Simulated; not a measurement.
**Lattice constants (Å) in related cells**

A. Zr (hcp, P6₃/mmc)
B. Ti (hcp, P6₃/mmc)

Computed with an electronic-structure code (plane waves, PAW), the program's default PAW set. Each column's cells are at rest at that level; cells on a host keep its relaxed lattice. The structures are the rest points that the relaxations reached, not proven lowest. Distinct lengths of the conventional cell; for sheets those of the run's cell.

```json
[
 {"system": "A", "PBE": "3.231, 5.178"},
 {"system": "B", "PBE": "2.940, 4.654"}
]
```

With PBE the first length of A exceeds that of B by 0.291 Å.

The program is a code for electronic structure.
